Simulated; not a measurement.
# quartet NH2: levels of theory compared

Aim: a comparison of 6 runs (U-r2SCAN0/3-21G, U-wB97X/3-21G, UPBE0/3-21G, U-revPBE/6-31G*, UBHLYP/6-31G*, UCCSD/6-31G*) of quartet NH2. 

The calculation is run with an electronic-structure code.

48 further runs of the same task are left out: 48 set aside as unsound or not needed.

### Step 1. The system as given

The species is NH2 (3 atoms), meant as a quartet with charge 0. SMILES of the parent species: `[NH2]`. The shape is that of a GFN2-xTB optimisation. That shape belongs to the parent species and isn't relaxed for this state.

Bond lengths: N1–H2 1.014 Å, N1–H3 1.014 Å. Angles: H2–N1–H3 110.0°.

### Step 2. A single-point energy at U-r2SCAN0/3-21G (run 1)

Contents of molecule.yaml:

```yaml
crystal:
  periodic: [false, false, false]
  atoms:
    - {symbol: "N", position_ang: [0.307180, -0.182210, 0.151440]}
    - {symbol: H, position_ang: [0.155580, 0.820260, 0.174790]}
    - {symbol: H, position_ang: [-0.462760, -0.638040, -0.326220]}
basis:
  gaussian: {orbitals: 3-21G.json}
magnetization: {spin_polarized: true, initial_magnetization: 3}
hamiltonian: {xc: {name: r2SCAN0}}
accuracy: high
```

The basis set 3-21G is read from a file made from the Basis Set Exchange's data (not shown).

Started as:

```console
$ dft run molecule.yaml --threads 1 --pin off --max-ram 2610MiB --events-out events.jsonl --progress --plain --runs-dir runs
```

The log of the run:

```text
Warning: RAYON_NUM_THREADS=1 ignored (pool sized by the plan → 1); use --threads N
Functional definition: r2SCAN0
  name "r2SCAN0"
  parameter a = 0.25
  parameter k0 = 0.174
  parameter k1 = 0.065
  parameter a1 = 4.9479
  exchange = (1 - a)*r2scan_x(k0 = k0, k1 = k1, a1 = a1) + a*exact_x
  correlation = r2scan_c
248 factors; integrals over basis functions are off by at most 4.8e-9 eV
mean field evaluation 1: about -1502.4309 eV, gradient 4.6e0 eV
mean field evaluation 2: about -1502.5505 eV, gradient 1.3e0 eV
mean field evaluation 4: about -1502.5598 eV, gradient 5.7e-2 eV
mean field evaluation 8: about -1502.5543 eV, gradient 2.0e-3 eV
mean field evaluation 16: about -1502.5543 eV, gradient 2.2e-7 eV
mean field -1502.55426339 eV, -55.2178507118 hartree, gradient 9.7e-8 eV, S^2 3.751433; 0 other end points of the search recorded, 0 dependent functions left out
reference -1502.55426380 eV, -55.2178507268 hartree; 6, 3 occupied and 7, 10 virtual orbitals, 248 factors
Total energy: -1502.55426380 eV, -55.2178507268 hartree
```

It took 1.6 s on 1 thread of Arm Neoverse V1, shared host; peak memory 0.13 GiB.

### Step 3. The energy at U-wB97X/3-21G (run 2)

Contents of job.yaml:

```yaml
crystal:
  periodic: [false, false, false]
  atoms:
    - symbol: N
      position_ang: [0.307180, -0.182210, 0.151440]
    - symbol: H
      position_ang: [0.155580, 0.820260, 0.174790]
    - symbol: H
      position_ang: [-0.462760, -0.638040, -0.326220]
basis:
  gaussian:
    orbitals: 3-21G.json
magnetization:
  spin_polarized: true
  initial_magnetization: 3
hamiltonian:
  xc: {name: wB97X}
accuracy: high
```

The basis set 3-21G is read from a file made from the Basis Set Exchange's data (not shown).

Started as:

```console
$ dft run job.yaml --threads 1 --pin off --max-ram 2610MiB --events-out events.jsonl --progress --plain --runs-dir runs
```

The log of the run, cut to the lines that bear on the results:

```text
Warning: RAYON_NUM_THREADS=1 ignored (pool sized by the plan → 1); use --threads N
Functional definition: wB97X
  name "wB97X"
[...]
      + exact_x_lr(omega)
[...]
      + integral(e_c_pw_opposite_spin*poly(b97_u_opposite, 1, cos1, cos2, cos3, cos4))
248 factors; integrals over basis functions are off by at most 4.8e-9 eV
98 factors; integrals over basis functions are off by at most 7.5e-10 eV
[...]
mean field -1502.53723349 eV, -55.2172248746 hartree, gradient 1.4e-8 eV, S^2 3.751094; 0 other end points of the search recorded, 0 dependent functions left out
reference -1502.53723352 eV, -55.2172248755 hartree; 6, 3 occupied and 7, 10 virtual orbitals, 248 factors
Total energy: -1502.53723352 eV, -55.2172248755 hartree
```

Run time: 3.6 s. Hardware: 1 thread of Arm Neoverse V1, shared host; peak memory 0.2 GiB.

Runs 3 to 5 aren't shown in full; the table further down has their settings and results.

### Step 4. The energy at UCCSD/6-31G(d) (spherical functions) (run 6)

Contents of molecule.yaml:

```yaml
crystal:
  periodic: [false, false, false]
  atoms:
    - {symbol: "N", position_ang: [0.307180, -0.182210, 0.151440]}
    - {symbol: H, position_ang: [0.155580, 0.820260, 0.174790]}
    - {symbol: H, position_ang: [-0.462760, -0.638040, -0.326220]}
basis:
  gaussian:
    orbitals: 6-31G_st_-spherical.json
magnetization:
  spin_polarized: true
  initial_magnetization: 3
correlation:
  method: ccsd
  frozen_orbitals: {H: 0, "N": 1}
accuracy: high
scf:
  omitted_lower_state_checks: [cluster_reference, increment]
```

The basis set 6-31G* is read from a file made from the Basis Set Exchange's data (not shown).

Started as:

```console
$ dft run molecule.yaml --threads 1 --pin off --max-ram 2610MiB --events-out events.jsonl --progress --plain --runs-dir runs
```

The log of the run, cut to the lines that bear on the results:

```text
Warning: RAYON_NUM_THREADS=1 ignored (pool sized by the plan → 1); use --threads N
Functional definition: HF
  name "HF"
[...]
330 factors; integrals over basis functions are off by at most 4.2e-9 eV
[...]
mean field -1504.16883975 eV, -55.2771852984 hartree, gradient 1.9e-8 eV, S^2 3.756080; 2 other end points of the search recorded, 0 dependent functions left out
1 core orbitals not correlated: weight in the atoms' cores, before any rotation towards them, 1.000 or more for the frozen orbitals, at most 0.000 for the correlated occupied ones
reference -1504.16883975 eV, -55.2771852984 hartree; 5, 2 occupied and 12, 15 virtual orbitals, 330 factors
second order -2.85006111 eV of doubles, -0.00000000 eV of singles
cycle   1  -3.25005702 eV  change   -4.0e-1 eV  update   3.9e-2
[...]
cycle  24  -3.40254459 eV  change   2.5e-10 eV  update  4.4e-10
Total energy: -1507.57138433 eV, -55.4022265057 hartree
Checks for a lower state left out: cluster_reference, increment
```

Wall time 0.3 s (1 thread of Arm Neoverse V1, shared host).

### Step 5. All runs side by side

```
run                                  level  frozen core orbitals  energy (Eh)   ⟨S²⟩  wall time
  1                        U-r2SCAN0/3-21G                     –   -55.217851  3.751      1.6 s
  2                          U-wB97X/3-21G                     –   -55.217225  3.751      3.6 s
  3                            UPBE0/3-21G                     –   -55.185694  3.751     0.58 s
  4  U-revPBE/6-31G* (spherical functions)                     –   -55.552914  3.752     0.64 s
  5    UBHLYP/6-31G* (spherical functions)                     –   -55.534823  3.753      0.7 s
  6     UCCSD/6-31G* (spherical functions)                     1   -55.402227  3.756      0.3 s
```

### Step 6. Summary of results

| quantity | value |
| --- | --- |
| run 6: total energy | -55.40223 Eh |
| run 6: correlation energy (1 core orbital frozen) | -125.0 mEh |
| run 6: ⟨S²⟩ of the reference determinant | 3.756 |
| run 6: T1 diagnostic | 0.009 |

Totals of different functionals can't be ranked against each other. All runs together took 7.4 s, the longest 3.6 s.
